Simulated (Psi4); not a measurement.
Here is a job for Psi4.
```
memory 2 GB

molecule mol {
2 2
  C    -0.011048    1.152992    0.292681
  C     0.006069   -1.071617    0.362843
  C     0.777923    0.051757   -0.247030
  C    -0.775309    0.039481   -0.257303
  H    -0.016569    2.162854   -0.079261
  H    -0.000459   -1.149501    1.442906
  H     0.016990   -2.032726   -0.139902
  H     1.484404    0.003521   -1.055676
  H    -1.470182   -0.019829   -1.075216
}

set basis pcseg-1
set reference uhf

energy('scf')
print_variables()
```

Problem. What does this run give for the number of basis functions, total energy, <S^2>, nuclear repulsion energy?

Solution. 
- number of basis functions: 81
- total energy: -153.3068 Eh
- <S^2>: 0.768
- nuclear repulsion energy: 108.8980 Eh

These values belong to the state on which the SCF converged, which isn't shown to be the lowest.
